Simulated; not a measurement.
Litharge SnO: high-frequency dielectric constant by level of theory

No measured value is used here.

```
level (code)              value  cell (Å³/atom)
------------------  -----------  --------------
PBE        7.10 ± 0.03           18.97
r²SCAN             [?]           17.89
r²SCAN-D4         7.33           17.36
```

Q: Some entries are withheld; supply them.

A: 
- r²SCAN, value: 6.94 ± 0.03

For crystals that are not cubic the mean over three axes is given.  A ± on a computed value is a rough bar: the spread of its extrapolation, a floor set from checks against published values, or a statistical error. PBE, r²SCAN: the cell comes from a level without a dispersion term, which matters for the spacing of layers, chains or molecules. Each level is taken at its own relaxed cell. Cutoffs and k meshes differ between the levels. The program's density-functional and Hartree–Fock values are scalar-relativistic unless marked +SOC, with PAW data made under PBE.
